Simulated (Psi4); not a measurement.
C₂H₂Cl, charge -1, singlet, at the geometry of the source list (a gas-phase anion, which may not be bound at this level). Base run: CAM-B3LYP/6-31G* (Psi4).

Geometry (Å):
```xyz
5

C     -0.3065    -0.1455     0.0000
C      0.9967     0.1270     0.0000
Cl    -0.9381    -1.7565     0.0000
H     -1.0776     0.6154     0.0000
H      1.3256     1.1596     0.0000
```
Charge -1, spin multiplicity 1.
All else is at Psi4's defaults (density fitting, Cartesian functions).

The base run was repeated with changes; each row names its change, and settings that it needs were set with it.

| change | E (Eh) | core-seconds (rough) |
|---|---|---|
| base | -537.46010 | 8 |
| functional = pbe0 | -537.24795 | 8 |
| functional = bp86 | [?] | 7 |
| functional = tpssh | [?] | 10 |
| functional = hse06 | -537.27261 | 20 |
| functional = m06-l | -537.48080 | 10 |
| functional = bhhlyp | -537.44219 | 7 |
| functional = wb97m-v | -537.43451 | 90 |
| functional = b3lyp5 | -537.39119 | 7 |
| functional = revpbe | -537.39004 | 8 |
| functional = wb97x | [?] | 9 |
| functional = hf (with energy('scf')) | [?] | 4 |
| functional = b3lyp | -537.51145 | 8 |

Some entries are withheld; supply them.


- functional = bp86, E (Eh): -537.53961
- functional = tpssh, E (Eh): -537.51647
- functional = wb97x, E (Eh): -537.46925
- functional = hf (with energy('scf')), E (Eh): -536.25889

Absolute energies of different levels of theory aren't comparable as measures of quality.

A gas-phase anion may not be bound at this level; its values then depend on the basis.
